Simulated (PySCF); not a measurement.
Isomers of C4H4F2. Computed with PBE0-D3(BJ)/def2-SVP geometry optimisation, gas phase (PySCF 2.14.0). Energies are electronic, without zero-point or thermal terms, for one conformer each. No frequencies were run at this level. Point groups hold within 0.08 Å.

**Question.** Rank from lowest to highest electronic energy at this level (kcal/mol).
A. `FC(C)(F)C#C`
B. `F[C@@H]1CC=C1F`
C. `[F:1][CH:2]([F:3])[CH:4]1[CH:5]=[CH:6]1` with F1–C2–C4–C5 -151°
D. `FC1(F)C=CC1`
E. `FCC#CCF`
F. `F[C@@H]1C=C[C@H]1F`
G. `FC1=C(F)CC1`
H. `[CH2:1]=[C:2]([F:3])/[CH:4]=[CH:5]/[F:6]` with C1–C2–C4–C5 180°
I. `[CH2:1]=[CH:2][CH:3]=[C:4]([F:5])[F:6]` with C1–C2–C3–C4 180°
J. `F[C@H]1[C@H]2[C@@H]([C@H]21)F`

**Answer.** I (0.0), D (3.3), H (3.3), G (9.2), B (10.5), F (12.1), A (18.4), J (22.0), C (28.7), E (30.2).

As drawn, the lowest has two fluorines on one carbon and a C=C bond outside aromatic rings, which the highest lacks; the highest has a C≡C bond, which the lowest lacks. Neighbours under 2.5 kcal/mol apart (FC1(F)C=CC1 and C=C(F)/C=C/F; FC1=C(F)CC1 and FC1=CC[C@H]1F; FC1=CC[C@H]1F and F[C@@H]1C=C[C@H]1F; FC(F)C1C=C1 and FCC#CCF) can change places with a better method, another conformer or zero-point energy.

| SMILES | E (Eh) | E rel (kcal/mol) | dipole (D) | point group | A, B, C (MHz) |
| --- | --- | --- | --- | --- | --- |
| C=CC=C(F)F | -353.83371 | 0.0 | 0.80 | Cs | 9834, 1953, 1629 |
| FC1(F)C=CC1 | -353.82850 | 3.3 | 2.32 | Cs | 6033, 3430, 3243 |
| C=C(F)/C=C/F | -353.82848 | 3.3 | 0.76 | Cs | 9789, 1918, 1603 |
| FC1=C(F)CC1 | -353.81907 | 9.2 | 2.05 | C2v | 4873, 3811, 2199 |
| FC1=CC[C@H]1F | -353.81703 | 10.5 | 2.09 | C1 | 5235, 3703, 2336 |
| F[C@@H]1C=C[C@H]1F | -353.81445 | 12.1 | 1.80 | C2 | 5677, 3414, 2356 |
| C#CC(C)(F)F | -353.80443 | 18.4 | 2.26 | Cs | 5244, 2814, 2768 |
| F[C@H]1[C@@H]2[C@H](F)[C@H]12 | -353.79869 | 22.0 | 1.82 | Cs | 10353, 2425, 2293 |
| FC(F)C1C=C1 | -353.78790 | 28.7 | 2.77 | Cs | 7352, 2699, 2115 |
| FCC#CCF | -353.78554 | 30.2 | 1.83 | C2 | 15973, 1177, 1170 |

Cost: 10 timed runs behind this (PBE0-D3(BJ)/def2-SVP geometry optimisation; inputs of 10 atoms) took 13 to 44 s of wall time each (median 24 s), on one thread of various Arm Neoverse processors (where recorded). Some hosts were shared with other jobs, which can slow a run.
